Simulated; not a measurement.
Pulling on the Be1–H2 bond in BeH (multiplicity 2 held). Energies count from the point at 1.347 Å.


R- and RO- levels are restricted; in cc, def2 and unpolarised 6-31G sets they are followed outwards from rest. Unrestricted levels (U-) break spin symmetry where that is lower. Full CI gives the lowest state of the spin. Curves can end on different states.

Frozen-core correlation.

Codes used: unnamed code (Gaussian orbitals). Values without a source in brackets are computed.

```
level               energy at R = 5.390 Å (kJ/mol)
------------------  ------------------------------
U-HF/cc-pVTZ                                 208.6
RO-r2SCAN/cc-pVTZ                            249.6
U-r2SCAN/cc-pVTZ                             250.7
U-B3LYP/cc-pVTZ                                ___
RO-wB97X-V/cc-pVTZ                           228.5
U-MP2/cc-pVTZ                                230.9
U-SCS-MP2/cc-pVTZ                            232.1
U-CCSD(T)/cc-pVTZ                            203.5
FCI/cc-pVTZ                                  204.0
```

What belongs in the gaps?


- U-B3LYP/cc-pVTZ, energy at R = 5.390 Å (kJ/mol): 241.1

Doubts at one or more of the structures used: T1 above 0.05 (U-CCSD(T)/cc-pVTZ).

The program is a first-principles code.
